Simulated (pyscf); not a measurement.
## Insertion: Cl–Sn:–Cl (SMILES [Cl][Sn][Cl]) [singlet] + H₂O (SMILES O) → HO–SnH(Cl)–Cl (SMILES [OH][SnH]([Cl])[Cl])

Gas phase, singlet surface, charge 0. Bonds broken: O4–H5. Bonds formed: Sn2–O4, Sn2–H5. Structures and frequencies: ωB97X-D3(BJ)/def2-SVP in PySCF. Correlated levels are frozen-core, on RHF or UHF. ΔMP2 is the change of the MP2 total energy from the triple- to the quadruple-zeta basis.

Transition state (Å):

```xyz
6

Cl     0.1447     2.5802    -0.8820
Sn     0.8710     0.3839    -0.5753
Cl     2.0326     0.4740     1.4537
O     -0.7936    -0.8437    -0.2390
H      0.3716    -1.1753    -1.2294
H     -0.9506    -1.3143     0.5959
```

One imaginary mode, 1396i cm⁻¹; descent along it reached the two sides named, in the forms told below.

```tsv
bond	change	reactant side (Å)	saddle	product side
O4–H5	breaks	0.961	1.565	3.0
Sn2–O4	forms	2.450	2.096	1.957
Sn2–H5	forms	3.0	1.763	1.688
```

Electronic energies relative to the separated reactants (eV):

```json
[
 {"level": "ωB97X-D3(BJ)/def2-TZVP", "barrier": "2.15", "reaction energy": "+0.02", "reverse barrier": "2.13"},
 {"level": "PBE/def2-TZVP", "barrier": "1.85", "reaction energy": "+0.35", "reverse barrier": "1.50"},
 {"level": "r²SCAN/def2-TZVP", "barrier": "1.84", "reaction energy": "+0.12", "reverse barrier": "1.73"},
 {"level": "B3LYP-D3(BJ)/def2-TZVP", "barrier": "2.15", "reaction energy": "+0.36", "reverse barrier": "1.79"},
 {"level": "PBE0-D3(BJ)/def2-TZVP", "barrier": "2.03", "reaction energy": "+0.18", "reverse barrier": "1.85"},
 {"level": "M06-2X/def2-TZVP", "barrier": "2.09", "reaction energy": "-0.01", "reverse barrier": "2.10"},
 {"level": "ωB97M-D3(BJ)/def2-TZVP", "barrier": "2.20", "reaction energy": "+0.19", "reverse barrier": "2.01"},
 {"level": "HF/def2-TZVP", "barrier": "2.93", "reaction energy": "+0.16", "reverse barrier": "2.77"},
 {"level": "MP2/def2-QZVPP", "barrier": "2.15", "reaction energy": "+0.21", "reverse barrier": "1.94"},
 {"level": "CCSD/def2-TZVPP", "barrier": "2.34", "reaction energy": "+0.16", "reverse barrier": "2.18"},
 {"level": "CCSD(T)/def2-TZVPP", "barrier": "2.15", "reaction energy": "+0.12", "reverse barrier": "2.03"},
 {"level": "CCSD(T)/def2-TZVPP + ΔMP2(QZVPP)", "barrier": "2.14", "reaction energy": "+0.15", "reverse barrier": "1.99"}
]
```

With CCSD(T)/def2-TZVPP + ΔMP2(QZVPP) energies and thermal terms (ideal gas, 1 atm, RRHO with modes under 100 cm⁻¹ raised to 100, one conformer, R ln 2 for rigid chiral ones), in eV:

```csv
T (K),ΔH‡,ΔG‡,ΔH,ΔG
298,2.01,2.45,+0.09,+0.53
600,2.03,2.88,+0.13,+0.95
900,2.07,3.30,+0.19,+1.35
1200,2.11,3.70,+0.25,+1.73
```

On the reactant side the descent ends in an adduct with a O–Sn contact (not fully relaxed), 0.68 eV under the separated species and 2.83 eV under the saddle at ωB97X-D3(BJ)/def2-TZVP. What is counted as formed (O–Sn) is already present as a longer contact in the reactant adduct; forming that adduct is a step of its own. One saddle was located; it need not be the lowest between these sides. The CCSD(T) − MP2 part came from the unnamed code, without density fitting, on the same reference. The frozen core leaves the outer d or s,p core shells of the metals and heavy elements correlated in the MP2 and CC values, and def2-TZVPP describes them poorly, which can shift differences by a few kcal/mol. Elements past Kr carry the def2 core potentials, without spin-orbit coupling.
